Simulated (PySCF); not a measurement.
# ClFH3Si−, cut into parts across a bond: interaction energy, part 2 of 4

PySCF 2.14.0. Atoms count from 0, parts from 1. Earlier steps stand in the parts before.

### Step 4. Coupled-cluster interaction energy: CCSD(T) and MP2, 1.78 Å

What the job is given:

```
{"job": {"kind": "intercc", "basis": "aug-cc-pVDZ", "basis_mid": "aug-cc-pVTZ", "basis_large": "aug-cc-pVQZ"}, "charge": -1, "multiplicity": 1, "parts": [{"atoms": "0-4", "charge": 0, "multiplicity": 1}, {"atoms": "5-5", "charge": -1, "multiplicity": 1}]}
Si    -0.494726    -0.181708    -0.098106
Cl     1.763753     0.507810     0.596986
H     -0.795312    -0.159798     1.357493
H      0.194783    -1.365426    -0.674507
H     -0.496857     1.096851    -0.856140
F     -2.126369    -0.676210    -0.599335
```

Method: CCSD(T)/aug-cc-pVDZ and MP2/aug-cc-pVTZ, aug-cc-pVQZ counterpoise interaction energy, frozen core, gas phase.

Standard output:

```text
part 1, own basis, geometry of the cluster: E = -750.1878924286 (as before)

part 2, own basis, geometry of the cluster: E = -99.4507998838 (as before)

part 1, own basis, relaxed alone: E = -750.2588507444 (as before)

part 2, own basis, relaxed alone: E = -99.4507998838 (as before)

cluster
final grid: 6200 points
cycle   1  E = -849.7982489536  dE = -1.269e-01  |g| = 1.989e-01  |ddm| = 3.912e+00
cycle   2  E = -849.8114095659  dE = -1.316e-02  |g| = 1.175e-01  |ddm| = 9.652e-01
cycle   3  E = -849.8140339462  dE = -2.624e-03  |g| = 3.622e-02  |ddm| = 2.390e-01
cycle   4  E = -849.8148008508  dE = -7.669e-04  |g| = 6.206e-03  |ddm| = 1.864e-01
cycle   5  E = -849.8148237777  dE = -2.293e-05  |g| = 2.092e-03  |ddm| = 3.726e-02
cycle   6  E = -849.8148256578  dE = -1.880e-06  |g| = 4.436e-04  |ddm| = 1.345e-02
cycle   7  E = -849.8148257687  dE = -1.109e-07  |g| = 8.745e-05  |ddm| = 2.452e-03
cycle   8  E = -849.8148257721  dE = -3.440e-09  |g| = 1.541e-05  |ddm| = 4.498e-04
cycle   9  E = -849.8148257723  dE = -1.728e-10  |g| = 4.458e-06  |ddm| = 7.319e-05
converged SCF energy = -849.8148257723

part 1 in the basis of the cluster
final grid: 6200 points
cycle   1  E = -750.1880544559  dE = -1.597e-04  |g| = 2.096e-03  |ddm| = 6.499e-01
cycle   2  E = -750.1880555357  dE = -1.080e-06  |g| = 2.167e-04  |ddm| = 6.215e-02
cycle   3  E = -750.1880555548  dE = -1.913e-08  |g| = 2.753e-05  |ddm| = 7.366e-03
cycle   4  E = -750.1880555552  dE = -3.273e-10  |g| = 9.463e-06  |ddm| = 3.485e-04
converged SCF energy = -750.1880555552

part 2 in the basis of the cluster
final grid: 6200 points
cycle   1  E = -99.4509335405  dE = -1.277e-04  |g| = 2.425e-03  |ddm| = 2.738e-01
cycle   2  E = -99.4509354945  dE = -1.954e-06  |g| = 3.390e-04  |ddm| = 3.842e-02
cycle   3  E = -99.4509355718  dE = -7.728e-08  |g| = 7.044e-05  |ddm| = 8.532e-03
cycle   4  E = -99.4509355743  dE = -2.550e-09  |g| = 3.788e-05  |ddm| = 1.028e-03
cycle   5  E = -99.4509355748  dE = -4.593e-10  |g| = 5.297e-06  |ddm| = 3.632e-04
converged SCF energy = -99.4509355748

Interaction energy (kcal/mol)
  counterpoise     -104.950
  uncorrected      -106.456
  dispersion part     0.000
  deformation        41.096
  binding           -63.853

Decomposition of the uncorrected value (kcal/mol)
  electrostatic    -150.224
  Pauli             129.729
  orbital           -90.025
  dispersion          0.000
  correlation         4.064

Charge of each part in the cluster: -0.229 -0.771
part 1, own basis, geometry of the cluster: E = -750.1954365477 (as before)

part 2, own basis, geometry of the cluster: E = -99.4574528722 (as before)

part 1, own basis, relaxed alone: E = -750.2676553958 (as before)

part 2, own basis, relaxed alone: E = -99.4574528722 (as before)

cluster
final grid: 6200 points
cycle   1  E = -849.8137295345  dE = -1.277e-01  |g| = 2.009e-01  |ddm| = 1.775e+00
cycle   2  E = -849.8269969444  dE = -1.327e-02  |g| = 1.191e-01  |ddm| = 4.309e-01
cycle   3  E = -849.8296504369  dE = -2.653e-03  |g| = 3.681e-02  |ddm| = 1.434e-01
cycle   4  E = -849.8304249089  dE = -7.745e-04  |g| = 6.328e-03  |ddm| = 1.267e-01
cycle   5  E = -849.8304483553  dE = -2.345e-05  |g| = 2.160e-03  |ddm| = 1.961e-02
cycle   6  E = -849.8304503000  dE = -1.945e-06  |g| = 4.888e-04  |ddm| = 6.800e-03
cycle   7  E = -849.8304504327  dE = -1.327e-07  |g| = 9.314e-05  |ddm| = 2.674e-03
cycle   8  E = -849.8304504368  dE = -4.040e-09  |g| = 1.515e-05  |ddm| = 5.256e-04
cycle   9  E = -849.8304504370  dE = -1.874e-10  |g| = 3.848e-06  |ddm| = 7.483e-05
converged SCF energy = -849.8304504370

part 1 in the basis of the cluster
final grid: 6200 points
cycle   1  E = -750.1954693545  dE = -3.005e-05  |g| = 9.756e-04  |ddm| = 5.131e-01
cycle   2  E = -750.1954695077  dE = -1.532e-07  |g| = 9.213e-05  |ddm| = 3.964e-02
cycle   3  E = -750.1954695099  dE = -2.234e-09  |g| = 1.209e-05  |ddm| = 4.830e-03
cycle   4  E = -750.1954695100  dE = -6.253e-11  |g| = 3.526e-06  |ddm| = 3.774e-04
converged SCF energy = -750.1954695100

part 2 in the basis of the cluster
final grid: 6200 points
cycle   1  E = -99.4575017383  dE = -4.226e-05  |g| = 1.273e-03  |ddm| = 2.211e-01
cycle   2  E = -99.4575023527  dE = -6.144e-07  |g| = 1.737e-04  |ddm| = 2.792e-02
cycle   3  E = -99.4575023816  dE = -2.891e-08  |g| = 6.576e-05  |ddm| = 5.106e-03
cycle   4  E = -99.4575023830  dE = -1.377e-09  |g| = 1.989e-05  |ddm| = 4.388e-04
cycle   5  E = -99.4575023833  dE = -3.297e-10  |g| = 2.338e-06  |ddm| = 3.499e-04
converged SCF energy = -99.4575023833

Interaction energy (kcal/mol)
  counterpoise     -106.906
  uncorrected      -107.716
  dispersion part     0.000
  deformation        42.135
  binding           -64.771

Decomposition of the uncorrected value (kcal/mol)
  electrostatic    -149.889
  Pauli             129.096
  orbital           -90.622
  dispersion          0.000
  correlation         3.699

Charge of each part in the cluster: -0.229 -0.771
part 1 in the basis of the cluster: E(HF) = -750.161943226  E2 = -0.263945141  E(CCSD corr) = -0.300673969  (T) = -0.008851308
part 2 in the basis of the cluster: E(HF) = -99.428579564  E2 = -0.239608111  E(CCSD corr) = -0.236311322  (T) = -0.006544741
cluster: E(HF) = -849.758423173  E2 = -0.492073302  E(CCSD corr) = -0.525894541  (T) = -0.013265953

Counterpoise interaction energy (kcal/mol)
  hf_small                -105.359
  mp2_small                -98.155
  ccsd_small               -98.400
  ccsdt_small              -97.063
  hf_large                -111.370
  mp2_large               -106.906
  hf_middle               -110.338
  mp2_middle              -104.950
  scs_mp2_large           -106.200
  mp2_limit               -107.581
  ccsdt_less_mp2             1.092
  ccsdt_limit_estimate    -106.488
  bsse_mp2_large             0.811
```

Run time: 1.9 min. Hardware: 1 thread of Arm Neoverse V1, shared host; peak memory 1.4 GiB.

Contacts at this geometry (a selection, picked against the atoms' radii; other short pairs can be missing):

```tsv
atoms	distance (Å)	kind (by distance and angle)	angle (°)
Si0···F5	1.78	bonding distance	–
```

```tsv
method	interaction energy (kcal/mol)	from CCSD(T), limit estimate (kcal/mol)
HF/aug-cc-pVDZ	-105.36	+1.13
MP2/aug-cc-pVDZ	-98.16	+8.33
CCSD/aug-cc-pVDZ	-98.40	+8.09
CCSD(T)/aug-cc-pVDZ	-97.06	+9.43
HF/aug-cc-pVQZ	-111.37	-4.88
MP2/aug-cc-pVQZ	-106.91	-0.42
SCS-MP2/aug-cc-pVQZ	-106.20	+0.29
MP2, extrapolated	-107.58	-1.09
CCSD(T), limit estimate	-106.49	0
```

These energies keep the parts at their geometry in the cluster; deforming them to it costs 42.13 kcal/mol (MP2).

At this geometry Si0 and F5 of different parts are bonded (1.78 Å), so this energy is mostly that of cutting a chemical bond between strained fragments, not an intermolecular interaction.

### Step 5. Coupled-cluster interaction energy: CCSD(T) and MP2, 1.86 Å

Settings changed since step 4:

```diff
@@ -6,2 +6,2 @@
 H     -0.496857     1.096851    -0.856140
-F     -2.126369    -0.676210    -0.599335
+F     -2.204067    -0.699757    -0.623203
```

With the program's defaults for keys left out, this is: CCSD(T)/aug-cc-pVDZ and MP2/aug-cc-pVTZ, aug-cc-pVQZ counterpoise interaction energy, frozen core, gas phase.

Standard output:

```text
part 1, own basis, geometry of the cluster: E = -750.1878924286 (as before)

part 2, own basis, geometry of the cluster: E = -99.4507998838 (as before)

part 1, own basis, relaxed alone: E = -750.2588507444 (as before)

part 2, own basis, relaxed alone: E = -99.4507998838 (as before)

cluster
final grid: 6200 points
cycle   1  E = -849.7928765870  dE = -1.087e-01  |g| = 1.859e-01  |ddm| = 3.157e+00
cycle   2  E = -849.8048251780  dE = -1.195e-02  |g| = 1.101e-01  |ddm| = 8.246e-01
cycle   3  E = -849.8072787112  dE = -2.454e-03  |g| = 3.607e-02  |ddm| = 2.014e-01
cycle   4  E = -849.8080687997  dE = -7.901e-04  |g| = 6.667e-03  |ddm| = 1.690e-01
cycle   5  E = -849.8080961442  dE = -2.734e-05  |g| = 2.301e-03  |ddm| = 3.428e-02
cycle   6  E = -849.8080985200  dE = -2.376e-06  |g| = 4.661e-04  |ddm| = 1.324e-02
cycle   7  E = -849.8080986491  dE = -1.291e-07  |g| = 9.370e-05  |ddm| = 2.398e-03
cycle   8  E = -849.8080986530  dE = -3.912e-09  |g| = 1.790e-05  |ddm| = 4.342e-04
cycle   9  E = -849.8080986532  dE = -2.146e-10  |g| = 4.990e-06  |ddm| = 7.993e-05
converged SCF energy = -849.8080986532

part 1 in the basis of the cluster
final grid: 6200 points
cycle   1  E = -750.1880331048  dE = -1.385e-04  |g| = 1.927e-03  |ddm| = 5.976e-01
cycle   2  E = -750.1880341080  dE = -1.003e-06  |g| = 2.054e-04  |ddm| = 5.862e-02
cycle   3  E = -750.1880341262  dE = -1.823e-08  |g| = 2.532e-05  |ddm| = 7.072e-03
cycle   4  E = -750.1880341265  dE = -2.750e-10  |g| = 8.557e-06  |ddm| = 3.128e-04
converged SCF energy = -750.1880341265

part 2 in the basis of the cluster
final grid: 6200 points
cycle   1  E = -99.4509236360  dE = -1.180e-04  |g| = 2.307e-03  |ddm| = 3.195e-01
cycle   2  E = -99.4509254737  dE = -1.838e-06  |g| = 3.282e-04  |ddm| = 4.257e-02
cycle   3  E = -99.4509255479  dE = -7.420e-08  |g| = 7.444e-05  |ddm| = 8.901e-03
cycle   4  E = -99.4509255504  dE = -2.470e-09  |g| = 3.741e-05  |ddm| = 9.434e-04
cycle   5  E = -99.4509255509  dE = -4.985e-10  |g| = 4.942e-06  |ddm| = 4.022e-04
converged SCF energy = -99.4509255509

Interaction energy (kcal/mol)
  counterpoise     -102.004
  uncorrected      -103.369
  dispersion part     0.000
  deformation        41.096
  binding           -60.908

Decomposition of the uncorrected value (kcal/mol)
  electrostatic    -129.942
  Pauli             101.419
  orbital           -77.776
  dispersion          0.000
  correlation         2.930

Charge of each part in the cluster: -0.217 -0.783
part 1, own basis, geometry of the cluster: E = -750.1954365477 (as before)

part 2, own basis, geometry of the cluster: E = -99.4574528722 (as before)

part 1, own basis, relaxed alone: E = -750.2676553958 (as before)

part 2, own basis, relaxed alone: E = -99.4574528722 (as before)

cluster
final grid: 6200 points
cycle   1  E = -849.8080231393  dE = -1.094e-01  |g| = 1.876e-01  |ddm| = 1.476e+00
cycle   2  E = -849.8200771136  dE = -1.205e-02  |g| = 1.114e-01  |ddm| = 4.099e-01
cycle   3  E = -849.8225549624  dE = -2.478e-03  |g| = 3.665e-02  |ddm| = 1.362e-01
cycle   4  E = -849.8233529211  dE = -7.980e-04  |g| = 6.800e-03  |ddm| = 1.252e-01
cycle   5  E = -849.8233810039  dE = -2.808e-05  |g| = 2.369e-03  |ddm| = 2.105e-02
cycle   6  E = -849.8233834339  dE = -2.430e-06  |g| = 5.158e-04  |ddm| = 7.786e-03
cycle   7  E = -849.8233835904  dE = -1.565e-07  |g| = 9.848e-05  |ddm| = 2.974e-03
cycle   8  E = -849.8233835949  dE = -4.546e-09  |g| = 1.721e-05  |ddm| = 4.658e-04
cycle   9  E = -849.8233835951  dE = -2.165e-10  |g| = 4.149e-06  |ddm| = 7.647e-05
converged SCF energy = -849.8233835951

part 1 in the basis of the cluster
final grid: 6200 points
cycle   1  E = -750.1954632130  dE = -2.423e-05  |g| = 8.490e-04  |ddm| = 4.529e-01
cycle   2  E = -750.1954633425  dE = -1.295e-07  |g| = 7.861e-05  |ddm| = 3.696e-02
cycle   3  E = -750.1954633443  dE = -1.795e-09  |g| = 9.129e-06  |ddm| = 4.607e-03
cycle   4  E = -750.1954633444  dE = -3.752e-11  |g| = 2.592e-06  |ddm| = 3.375e-04
converged SCF energy = -750.1954633444

part 2 in the basis of the cluster
final grid: 6200 points
cycle   1  E = -99.4574984705  dE = -3.917e-05  |g| = 1.219e-03  |ddm| = 2.321e-01
cycle   2  E = -99.4574990553  dE = -5.848e-07  |g| = 1.696e-04  |ddm| = 3.032e-02
cycle   3  E = -99.4574990832  dE = -2.790e-08  |g| = 6.502e-05  |ddm| = 5.279e-03
cycle   4  E = -99.4574990845  dE = -1.326e-09  |g| = 1.916e-05  |ddm| = 4.021e-04
cycle   5  E = -99.4574990848  dE = -3.160e-10  |g| = 2.280e-06  |ddm| = 3.139e-04
converged SCF energy = -99.4574990848

Interaction energy (kcal/mol)
  counterpoise     -103.604
  uncorrected      -104.333
  dispersion part     0.000
  deformation        42.135
  binding           -61.469

Decomposition of the uncorrected value (kcal/mol)
  electrostatic    -129.941
  Pauli             101.258
  orbital           -78.299
  dispersion          0.000
  correlation         2.648

Charge of each part in the cluster: -0.217 -0.783
part 1 in the basis of the cluster: E(HF) = -750.161871260  E2 = -0.263738241  E(CCSD corr) = -0.300466667  (T) = -0.008828726
part 2 in the basis of the cluster: E(HF) = -99.428530749  E2 = -0.239435750  E(CCSD corr) = -0.236144902  (T) = -0.006508734
cluster: E(HF) = -849.753750717  E2 = -0.494075035  E(CCSD corr) = -0.527500368  (T) = -0.013555593

Counterpoise interaction energy (kcal/mol)
  hf_small                -102.503
  mp2_small                -96.793
  ccsd_small               -96.785
  ccsdt_small              -95.667
  hf_large                -106.941
  mp2_large               -103.604
  hf_middle               -106.136
  mp2_middle              -102.004
  scs_mp2_large           -102.903
  mp2_limit               -104.184
  ccsdt_less_mp2             1.126
  ccsdt_limit_estimate    -103.058
  bsse_mp2_large             0.730
```

It took 1.8 min on 1 thread of Arm Neoverse V1, shared host; peak memory 1.4 GiB.

Contacts at this geometry (a selection, picked against the atoms' radii; other short pairs can be missing):

```tsv
atoms	distance (Å)	kind (by distance and angle)	angle (°)
Si0···F5	1.86	bonding distance	–
```

Differences are taken before rounding.

```tsv
method	interaction energy (kcal/mol)	from CCSD(T), limit estimate (kcal/mol)
HF/aug-cc-pVDZ	-102.50	+0.56
MP2/aug-cc-pVDZ	-96.79	+6.26
CCSD/aug-cc-pVDZ	-96.79	+6.27
CCSD(T)/aug-cc-pVDZ	-95.67	+7.39
HF/aug-cc-pVQZ	-106.94	-3.88
MP2/aug-cc-pVQZ	-103.60	-0.55
SCS-MP2/aug-cc-pVQZ	-102.90	+0.15
MP2, extrapolated	-104.18	-1.13
CCSD(T), limit estimate	-103.06	0
```

These energies keep the parts at their geometry in the cluster; deforming them to it costs 42.13 kcal/mol (MP2).

### Step 6. Coupled-cluster interaction energy: CCSD(T) and MP2, 1.61 Å

Settings changed since step 5:

```diff
@@ -6,2 +6,2 @@
 H     -0.496857     1.096851    -0.856140
-F     -2.204067    -0.699757    -0.623203
+F     -1.970975    -0.629114    -0.551599
```

Method: CCSD(T)/aug-cc-pVDZ and MP2/aug-cc-pVTZ, aug-cc-pVQZ counterpoise interaction energy, frozen core, gas phase.

Standard output:

```text
part 1, own basis, geometry of the cluster: E = -750.1878924286 (as before)

part 2, own basis, geometry of the cluster: E = -99.4507998838 (as before)

part 1, own basis, relaxed alone: E = -750.2588507444 (as before)

part 2, own basis, relaxed alone: E = -99.4507998838 (as before)

cluster
final grid: 6200 points
cycle   1  E = -849.7975030627  dE = -1.711e-01  |g| = 2.197e-01  |ddm| = 5.921e+00
cycle   2  E = -849.8128161786  dE = -1.531e-02  |g| = 1.263e-01  |ddm| = 1.170e+00
cycle   3  E = -849.8155557563  dE = -2.740e-03  |g| = 3.530e-02  |ddm| = 3.225e-01
cycle   4  E = -849.8162188090  dE = -6.631e-04  |g| = 5.114e-03  |ddm| = 2.088e-01
cycle   5  E = -849.8162338075  dE = -1.500e-05  |g| = 1.598e-03  |ddm| = 4.226e-02
cycle   6  E = -849.8162348710  dE = -1.064e-06  |g| = 3.754e-04  |ddm| = 1.291e-02
cycle   7  E = -849.8162349418  dE = -7.079e-08  |g| = 7.801e-05  |ddm| = 2.261e-03
cycle   8  E = -849.8162349449  dE = -3.100e-09  |g| = 1.549e-05  |ddm| = 4.446e-04
cycle   9  E = -849.8162349451  dE = -2.112e-10  |g| = 4.603e-06  |ddm| = 7.861e-05
converged SCF energy = -849.8162349451

part 1 in the basis of the cluster
final grid: 6200 points
cycle   1  E = -750.1881054133  dE = -2.104e-04  |g| = 2.532e-03  |ddm| = 7.779e-01
cycle   2  E = -750.1881067373  dE = -1.324e-06  |g| = 2.504e-04  |ddm| = 6.891e-02
cycle   3  E = -750.1881067596  dE = -2.223e-08  |g| = 3.224e-05  |ddm| = 7.673e-03
cycle   4  E = -750.1881067600  dE = -4.444e-10  |g| = 1.149e-05  |ddm| = 3.925e-04
converged SCF energy = -750.1881067600

part 2 in the basis of the cluster
final grid: 6200 points
cycle   1  E = -99.4509573211  dE = -1.512e-04  |g| = 2.717e-03  |ddm| = 1.603e-01
cycle   2  E = -99.4509595665  dE = -2.245e-06  |g| = 3.684e-04  |ddm| = 1.906e-02
cycle   3  E = -99.4509596513  dE = -8.481e-08  |g| = 6.627e-05  |ddm| = 5.583e-03
cycle   4  E = -99.4509596540  dE = -2.750e-09  |g| = 3.740e-05  |ddm| = 1.067e-03
cycle   5  E = -99.4509596544  dE = -3.981e-10  |g| = 5.957e-06  |ddm| = 2.850e-04
converged SCF energy = -99.4509596544

Interaction energy (kcal/mol)
  counterpoise     -102.725
  uncorrected      -104.573
  dispersion part     0.000
  deformation        41.096
  binding           -61.629

Decomposition of the uncorrected value (kcal/mol)
  electrostatic    -203.317
  Pauli             211.041
  orbital          -119.128
  dispersion          0.000
  correlation         6.831

Charge of each part in the cluster: -0.249 -0.751
part 1, own basis, geometry of the cluster: E = -750.1954365477 (as before)

part 2, own basis, geometry of the cluster: E = -99.4574528722 (as before)

part 1, own basis, relaxed alone: E = -750.2676553958 (as before)

part 2, own basis, relaxed alone: E = -99.4574528722 (as before)

cluster
final grid: 6200 points
cycle   1  E = -849.8141747168  dE = -1.723e-01  |g| = 2.222e-01  |ddm| = 2.523e+00
cycle   2  E = -849.8295998859  dE = -1.543e-02  |g| = 1.282e-01  |ddm| = 4.683e-01
cycle   3  E = -849.8323725702  dE = -2.773e-03  |g| = 3.594e-02  |ddm| = 1.545e-01
cycle   4  E = -849.8330420890  dE = -6.695e-04  |g| = 5.242e-03  |ddm| = 1.203e-01
cycle   5  E = -849.8330574362  dE = -1.535e-05  |g| = 1.673e-03  |ddm| = 1.775e-02
cycle   6  E = -849.8330585709  dE = -1.135e-06  |g| = 4.067e-04  |ddm| = 5.287e-03
cycle   7  E = -849.8330586525  dE = -8.159e-08  |g| = 8.466e-05  |ddm| = 1.937e-03
cycle   8  E = -849.8330586562  dE = -3.703e-09  |g| = 1.723e-05  |ddm| = 6.021e-04
cycle   9  E = -849.8330586565  dE = -2.589e-10  |g| = 5.221e-06  |ddm| = 9.657e-05
converged SCF energy = -849.8330586565

part 1 in the basis of the cluster
final grid: 6200 points
cycle   1  E = -750.1954871611  dE = -4.735e-05  |g| = 1.294e-03  |ddm| = 6.371e-01
cycle   2  E = -750.1954873928  dE = -2.317e-07  |g| = 1.283e-04  |ddm| = 4.524e-02
cycle   3  E = -750.1954873965  dE = -3.729e-09  |g| = 1.918e-05  |ddm| = 4.960e-03
cycle   4  E = -750.1954873966  dE = -1.378e-10  |g| = 5.610e-06  |ddm| = 3.844e-04
converged SCF energy = -750.1954873966

part 2 in the basis of the cluster
final grid: 6200 points
cycle   1  E = -99.4575061481  dE = -4.634e-05  |g| = 1.369e-03  |ddm| = 1.829e-01
cycle   2  E = -99.4575068298  dE = -6.817e-07  |g| = 1.836e-04  |ddm| = 2.166e-02
cycle   3  E = -99.4575068609  dE = -3.103e-08  |g| = 6.733e-05  |ddm| = 4.424e-03
cycle   4  E = -99.4575068623  dE = -1.442e-09  |g| = 2.066e-05  |ddm| = 4.660e-04
cycle   5  E = -99.4575068626  dE = -3.476e-10  |g| = 2.436e-06  |ddm| = 3.928e-04
converged SCF energy = -99.4575068626

Interaction energy (kcal/mol)
  counterpoise     -105.791
  uncorrected      -106.790
  dispersion part     0.000
  deformation        42.135
  binding           -63.656

Decomposition of the uncorrected value (kcal/mol)
  electrostatic    -202.220
  Pauli             209.114
  orbital          -119.945
  dispersion          0.000
  correlation         6.262

Charge of each part in the cluster: -0.249 -0.751
part 1 in the basis of the cluster: E(HF) = -750.162129234  E2 = -0.264422715  E(CCSD corr) = -0.301142250  (T) = -0.008903995
part 2 in the basis of the cluster: E(HF) = -99.428666196  E2 = -0.240000026  E(CCSD corr) = -0.236686805  (T) = -0.006617652
cluster: E(HF) = -849.753199098  E2 = -0.487170575  E(CCSD corr) = -0.521829288  (T) = -0.012673333

Counterpoise interaction energy (kcal/mol)
  hf_small                -101.910
  mp2_small                -91.084
  ccsd_small               -91.870
  ccsdt_small              -90.082
  hf_large                -112.992
  mp2_large               -105.791
  hf_middle               -111.175
  mp2_middle              -102.725
  scs_mp2_large           -105.100
  mp2_limit               -106.701
  ccsdt_less_mp2             1.002
  ccsdt_limit_estimate    -105.700
  bsse_mp2_large             0.999
```

It took 1.8 min on 1 thread of Arm Neoverse V1, shared host; peak memory 1.4 GiB.

Contacts at this geometry (a selection, picked against the atoms' radii; other short pairs can be missing):

```tsv
atoms	distance (Å)	kind (by distance and angle)	angle (°)
Si0···F5	1.61	bonding distance	–
```

```tsv
method	interaction energy (kcal/mol)	from CCSD(T), limit estimate (kcal/mol)
HF/aug-cc-pVDZ	-101.91	+3.79
MP2/aug-cc-pVDZ	-91.08	+14.62
CCSD/aug-cc-pVDZ	-91.87	+13.83
CCSD(T)/aug-cc-pVDZ	-90.08	+15.62
HF/aug-cc-pVQZ	-112.99	-7.29
MP2/aug-cc-pVQZ	-105.79	-0.09
SCS-MP2/aug-cc-pVQZ	-105.10	+0.60
MP2, extrapolated	-106.70	-1.00
CCSD(T), limit estimate	-105.70	0
```

These energies keep the parts at their geometry in the cluster; deforming them to it costs 42.13 kcal/mol (MP2).

At this geometry Si0 and F5 of different parts are bonded (1.61 Å), so this energy is mostly that of cutting a chemical bond between strained fragments, not an intermolecular interaction.

[end of part 2 of 4]
